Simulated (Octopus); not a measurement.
# A workflow on AlCl2 (SMILES [Cl][Al][Cl]), part 3 of 4

Octopus 16.4. Earlier steps stand in the parts before.

**4. Energy and gradient at UPBE (scalar, in the pseudopotentials, pseudodojo_pbe potentials, box margin 4 angstrom, extra states 0, grid spacing 0.273 angstrom, mix field default) (run 6)**

geometry.xyz reads:

```xyz
3

Cl     1.378433     0.889900     0.843100
Al    -0.428467     0.542300    -0.172800
Cl    -0.949967    -1.432200    -0.670300
```

Run with:

```console
$ OMP_NUM_THREADS=1 octopus > gs.log
```

The program printed:

```text
Version                : 16.4
************************** Calculation Mode **************************
Input: [CalculationMode = gs]
Input: [SpinComponents = polarized]
******************************* Space ********************************
Octopus will run in 3 dimension(s).
Octopus will treat the system as periodic in 0 dimension(s).
Input: [AllElectronType = no]
Input: [PseudopotentialSet = pseudodojo_pbe]
Reading Coordinates from geometry.xyz
****************************** Species *******************************
  Species 'Cl'
    type             : pseudopotential
    file format      : UPF2
    valence charge   : 7.0
    atomic number    :  17
    form on file     : kleinman-bylander
    lmax             : 2
    llocal           : -1
    projectors per l : 2
    total projectors : 6
    application form : kleinman-bylander
    orbitals         :  4
    bound orbitals   :  4
  Species 'Al'
    type             : pseudopotential
    file format      : UPF2
    valence charge   : 3.0
    atomic number    :  13
    form on file     : kleinman-bylander
    lmax             : 2
    llocal           : -1
    projectors per l : 2
    total projectors : 6
    application form : kleinman-bylander
    orbitals         :  4
    bound orbitals   :  4
These symmetry elements match no point group I know of. Sorry.
***************************** Symmetries *****************************
Symmetries have been disabled by SymmetriesCompute = false.
Input: [CurvMethod = curv_affine]
Input: [DerivativesStencil = stencil_star]
Input: [SmearingFunction = semiconducting]
Input: [SymmetrizeDensity = no]
******************************* States *******************************
Total electronic charge  =       17.000
Number of states         =        9
States block-size        =        4
************************** Parallelization ***************************
Info: Octopus will run in *serial*
******************************** Grid ********************************
Simulation Box:
  Type = minimum
  Radius  [A] =   4.000
Main mesh:
  Spacing [A] = ( 0.273, 0.273, 0.273)    volume/point [A^3] =      0.02035
  # inner mesh =      23186
  # total mesh =      39788
  Grid Cutoff [eV] =   504.542026    Grid Cutoff [Ry] =    37.083158
Input: [StatesPack = yes]
Input: [StatesOrthogonalization = cholesky_serial]
Info: the XCFunctional has been selected to match the pseudopotentials
      used in the calculation.
**************************** Theory Level ****************************
Input: [TheoryLevel = kohn_sham]
Exchange-correlation:
  Exchange
    Perdew, Burke & Ernzerhof (GGA)
  Correlation
    Perdew, Burke & Ernzerhof (GGA)
****************************** Hartree *******************************
Input: [DressedOrbitals = no]
The chosen Poisson solver is 'interpolating scaling functions'
Input: [FilterPotentials = filter_TS]
Info: Pseudopotential for Cl
  Radii for localized parts:
    local part     =  1.3 A
    non-local part =  1.4 A
    orbitals       =  4.2 A
Info: Pseudopotential for Al
  Radii for localized parts:
    local part     =  1.6 A
    non-local part =  1.5 A
    orbitals       =  6.8 A
Input: [RelativisticCorrection = non_relativistic]
Input: [DFTULevel = dft_u_none]
Input: [MagneticConstrain = 0]
****************** Approximate memory requirements *******************
Mesh
  global  :       0.3 MiB
  local   :       1.2 MiB
  total   :       1.5 MiB
States
  real    :       5.5 MiB (par_kpoints + par_states + par_domains)
  complex :      10.9 MiB (par_kpoints + par_states + par_domains)
Info: Generating external potential
      done.
Input: [InteractionTiming = timing_exact]
Info: Octopus initialization completed.
Info: Starting calculation mode.
Info: Allocating ground state wave-functions
      Block       1 contains       4 states:       1 -       4
      Block       2 contains       4 states:       5 -       8
      Block       3 contains       1 states:       9 -       9
Info: Ground-state allocation done.
Info: Could not find 'restart/gs' directory for restart.
Info: No restart information will be read.
** Warning:
**   Unable to read wavefunctions.
**   Starting from scratch!
**************************** Eigensolver *****************************
Input: [Eigensolver = cg]
Input: [Preconditioner = pre_filter]
Input: [PreconditionerFilterFactor = 0.5000]
Input: [SubspaceDiagonalization = standard]
Input: [MixField = potential] (what to mix during SCF cycles)
Input: [MixingScheme = broyden]
Info: Mixing uses    4 steps and restarts after   20 steps.
Input: [LCAOStart = lcao_states]
Input: [LCAOScaleFactor = 1.000]
Input: [LCAOMaximumOrbitalRadius = 10.58 A]
Info: Double-precision storage for     8 extra orbitals will be allocated.
Input: [GuessMagnetDensity = ferromagnetic]
Info: Unnormalized total charge =     17.055476
Info: Renormalized total charge =     17.000000
Total Magnetic Moment:
 mz =   3.017700
Local Magnetic Moments (sphere radius [A] =   1.051):
 Ion                    mz
   1        Cl       0.666351
   2        Al       0.213733
   3        Cl       0.680029
Info: Setting up Hamiltonian.
Info: Performing initial LCAO calculation with     12 orbitals.
Info: Getting Hamiltonian matrix elements.
Eigenvalues [eV]
 #st  Spin   Eigenvalue      Occupation
   1   up   -22.833849       1.000000
   1   dn   -21.823778       1.000000
   2   up   -22.636411       1.000000
   2   dn   -21.618767       1.000000
   3   up   -12.032514       1.000000
   3   dn   -11.124406       1.000000
   4   up   -10.946370       1.000000
   4   dn    -9.992411       1.000000
   5   up   -10.169464       1.000000
   5   dn    -9.242832       1.000000
   6   up   -10.130100       1.000000
   6   dn    -9.202507       1.000000
   7   up    -9.875544       1.000000
   7   dn    -8.933379       1.000000
   8   up    -9.766001       1.000000
   8   dn    -8.823229       1.000000
   9   up    -4.893801       1.000000
   9   dn    -4.106679       0.000000
Info: Ground-state restart information will be written to 'restart/gs'.
Info: SCF using real wavefunctions.
Info: Starting SCF iteration.
*********************** SCF CYCLE ITER #    1 ************************
 etot  = -1.00474778E+03 abs_ev   =  2.92E+00 rel_ev   =  1.34E-02
 ediff =        3.69E+01 abs_dens =  3.47E+00 rel_dens =  2.04E-01
Converged eigenvectors: 0
#  State  Spin  Eigenvalue [eV]  Occupation    Error
      1    up      -22.959078    1.000000   ( 1.4E-02)
      2    up      -22.751670    1.000000   ( 1.3E-02)
      1    dn      -21.949066    1.000000   ( 1.4E-02)
      2    dn      -21.737411    1.000000   ( 1.3E-02)
      3    up      -12.343339    1.000000   ( 2.6E-02)
      3    dn      -11.418748    1.000000   ( 2.6E-02)
      4    up      -11.234033    1.000000   ( 2.4E-02)
      5    up      -10.324202    1.000000   ( 2.1E-02)
      4    dn      -10.275281    1.000000   ( 2.5E-02)
      6    up      -10.263832    1.000000   ( 1.5E-02)
      7    up       -9.980719    1.000000   ( 1.6E-02)
      8    up       -9.848296    1.000000   ( 1.6E-02)
      5    dn       -9.393232    1.000000   ( 1.5E-02)
      6    dn       -9.328051    1.000000   ( 1.5E-02)
      7    dn       -9.034916    1.000000   ( 1.7E-02)
      8    dn       -8.901023    1.000000   ( 1.6E-02)
      9    up       -5.218845    1.000000   ( 3.5E-02)
      9    dn       -4.440964    0.000000   ( 3.9E-02)
                                                                  ^
Total Magnetic Moment:
 mz =   1.000000
Local Magnetic Moments (sphere radius [A] =   1.051):
 Ion                    mz
   1        Cl       0.103536
   2        Al       0.217233
   3        Cl       0.103247
*********************** SCF CYCLE ITER #    2 ************************
 etot  = -9.76875605E+02 abs_ev   =  1.34E+01 rel_ev   =  6.56E-02
 ediff =        1.02E+00 abs_dens =  6.92E-01 rel_dens =  4.07E-02
Converged eigenvectors: 0
#  State  Spin  Eigenvalue [eV]  Occupation    Error
      1    dn      -21.545564    1.000000   ( 3.8E-03)
      2    dn      -21.306069    1.000000   ( 3.9E-03)
      1    up      -21.265627    1.000000   ( 5.4E-03)
      2    up      -21.018601    1.000000   ( 5.3E-03)
      3    up      -11.287793    1.000000   ( 1.3E-02)
      3    dn      -11.277764    1.000000   ( 6.2E-03)
      4    dn      -10.025978    1.000000   ( 6.8E-03)
      4    up       -9.841895    1.000000   ( 8.0E-03)
      5    dn       -9.132907    1.000000   ( 6.0E-03)
      6    dn       -9.109778    1.000000   ( 7.9E-03)
      5    up       -8.887977    1.000000   ( 1.1E-02)
      6    up       -8.810773    1.000000   ( 9.2E-03)
      7    dn       -8.776450    1.000000   ( 4.8E-03)
      8    dn       -8.603559    1.000000   ( 5.1E-03)
      7    up       -8.418734    1.000000   ( 5.7E-03)
      8    up       -8.258278    1.000000   ( 6.9E-03)
      9    up       -6.033546    1.000000   ( 1.9E-02)
      9    dn       -3.983911    0.000000   ( 1.4E-02)
                                                             ^
Total Magnetic Moment:
 mz =   1.000000
Local Magnetic Moments (sphere radius [A] =   1.051):
 Ion                    mz
   1        Cl       0.056713
   2        Al       0.237314
   3        Cl       0.056005
[eigenvalue tables of the cycles between left out]
*********************** SCF CYCLE ITER #    3 ************************
 etot  = -9.65692119E+02 abs_ev   =  5.03E+00 rel_ev   =  2.53E-02
 ediff =        4.11E-01 abs_dens =  2.37E-01 rel_dens =  1.39E-02
*********************** SCF CYCLE ITER #    4 ************************
 etot  = -9.57282696E+02 abs_ev   =  4.14E+00 rel_ev   =  2.13E-02
 ediff =        3.09E-01 abs_dens =  1.69E-01 rel_dens =  9.92E-03
*********************** SCF CYCLE ITER #    5 ************************
 etot  = -9.57199457E+02 abs_ev   =  2.54E-01 rel_ev   =  1.31E-03
 ediff =        3.06E-03 abs_dens =  4.04E-02 rel_dens =  2.37E-03
*********************** SCF CYCLE ITER #    6 ************************
 etot  = -9.57968711E+02 abs_ev   =  2.48E-01 rel_ev   =  1.28E-03
 ediff =        2.83E-02 abs_dens =  2.45E-02 rel_dens =  1.44E-03
*********************** SCF CYCLE ITER #    7 ************************
 etot  = -9.58429569E+02 abs_ev   =  1.60E-01 rel_ev   =  8.24E-04
 ediff =        1.69E-02 abs_dens =  1.28E-02 rel_dens =  7.52E-04
*********************** SCF CYCLE ITER #    8 ************************
 etot  = -9.58423799E+02 abs_ev   =  2.46E-02 rel_ev   =  1.27E-04
 ediff =        2.12E-04 abs_dens =  2.55E-03 rel_dens =  1.50E-04
*********************** SCF CYCLE ITER #    9 ************************
 etot  = -9.58374474E+02 abs_ev   =  3.47E-02 rel_ev   =  1.78E-04
 ediff =        1.81E-03 abs_dens =  1.44E-03 rel_dens =  8.45E-05
*********************** SCF CYCLE ITER #   10 ************************
 etot  = -9.58330322E+02 abs_ev   =  2.92E-02 rel_ev   =  1.50E-04
 ediff =        1.62E-03 abs_dens =  1.52E-03 rel_dens =  8.95E-05
*********************** SCF CYCLE ITER #   11 ************************
 etot  = -9.58338687E+02 abs_ev   =  5.18E-03 rel_ev   =  2.67E-05
 ediff =        3.07E-04 abs_dens =  2.59E-04 rel_dens =  1.52E-05
*********************** SCF CYCLE ITER #   12 ************************
 etot  = -9.58348130E+02 abs_ev   =  5.66E-03 rel_ev   =  2.91E-05
 ediff =        3.47E-04 abs_dens =  2.25E-04 rel_dens =  1.32E-05
*********************** SCF CYCLE ITER #   13 ************************
 etot  = -9.58349535E+02 abs_ev   =  9.58E-04 rel_ev   =  4.93E-06
 ediff =        5.16E-05 abs_dens =  4.98E-05 rel_dens =  2.93E-06
*********************** SCF CYCLE ITER #   14 ************************
 etot  = -9.58349293E+02 abs_ev   =  1.17E-04 rel_ev   =  6.02E-07
 ediff =        8.88E-06 abs_dens =  4.70E-05 rel_dens =  2.76E-06
*********************** SCF CYCLE ITER #   15 ************************
 etot  = -9.58349313E+02 abs_ev   =  1.46E-04 rel_ev   =  7.51E-07
 ediff =        7.32E-07 abs_dens =  1.48E-05 rel_dens =  8.73E-07
Converged eigenvectors: 0
#  State  Spin  Eigenvalue [eV]  Occupation    Error
      1    up      -20.820767    1.000000   ( 4.7E-07)
      1    dn      -20.707577    1.000000   ( 2.6E-07)
      2    up      -20.573181    1.000000   ( 2.1E-07)
      2    dn      -20.462246    1.000000   ( 1.6E-07)
      3    up      -11.006721    1.000000   ( 4.7E-07)
      3    dn      -10.715393    1.000000   ( 4.6E-07)
      4    up       -9.517108    1.000000   ( 9.3E-07)
      4    dn       -9.339402    1.000000   ( 9.6E-07)
      5    up       -8.520582    1.000000   ( 2.3E-07)
      6    up       -8.496374    1.000000   ( 2.6E-07)
      5    dn       -8.430083    1.000000   ( 2.5E-07)
      6    dn       -8.388959    1.000000   ( 2.5E-07)
      7    up       -8.093345    1.000000   ( 2.8E-07)
      7    dn       -8.062294    1.000000   ( 5.4E-07)
      8    up       -7.890365    1.000000   ( 8.7E-07)
      8    dn       -7.834928    1.000000   ( 9.5E-07)
      9    up       -5.652515    1.000000   ( 6.0E-07)
      9    dn       -3.926107    0.000000   ( 4.0E-07)
                                                              ^
Total Magnetic Moment:
 mz =   1.000000
Local Magnetic Moments (sphere radius [A] =   1.051):
 Ion                    mz
   1        Cl       0.074550
   2        Al       0.218261
   3        Cl       0.075163
*********************** SCF CYCLE ITER #   16 ************************
 etot  = -9.58349677E+02 abs_ev   =  2.12E-04 rel_ev   =  1.09E-06
 ediff =        1.34E-05 abs_dens =  8.90E-06 rel_dens =  5.23E-07
Converged eigenvectors: 0
#  State  Spin  Eigenvalue [eV]  Occupation    Error
      1    up      -20.820779    1.000000   ( 2.1E-07)
      1    dn      -20.707590    1.000000   ( 2.0E-07)
      2    up      -20.573194    1.000000   ( 1.5E-07)
      2    dn      -20.462261    1.000000   ( 1.3E-07)
      3    up      -11.006736    1.000000   ( 2.8E-07)
      3    dn      -10.715408    1.000000   ( 2.8E-07)
      4    up       -9.517121    1.000000   ( 6.4E-07)
      4    dn       -9.339415    1.000000   ( 6.7E-07)
      5    up       -8.520592    1.000000   ( 1.4E-07)
      6    up       -8.496386    1.000000   ( 1.5E-07)
      5    dn       -8.430097    1.000000   ( 1.7E-07)
      6    dn       -8.388970    1.000000   ( 1.5E-07)
      7    up       -8.093357    1.000000   ( 1.9E-07)
      7    dn       -8.062307    1.000000   ( 3.8E-07)
      8    up       -7.890375    1.000000   ( 5.4E-07)
      8    dn       -7.834939    1.000000   ( 6.5E-07)
      9    up       -5.652525    1.000000   ( 2.8E-07)
      9    dn       -3.926114    0.000000   ( 1.7E-07)
                                                              ^
Total Magnetic Moment:
 mz =   1.000000
Local Magnetic Moments (sphere radius [A] =   1.051):
 Ion                    mz
   1        Cl       0.074550
   2        Al       0.218262
   3        Cl       0.075163
Info: SCF converged in   16 iterations
** Warning:
**   Some of the states are not fully converged!
Info: Number of matrix-vector products:       2111
Octopus emitted 2 warnings.
```

It took 5.4 s on 1 thread of Arm Neoverse V1, shared host; peak memory 0.069 GiB.

Runs 7 to 9 aren't shown in full; the table further down has their settings and results.

(Part 3 of 4 ends here.)
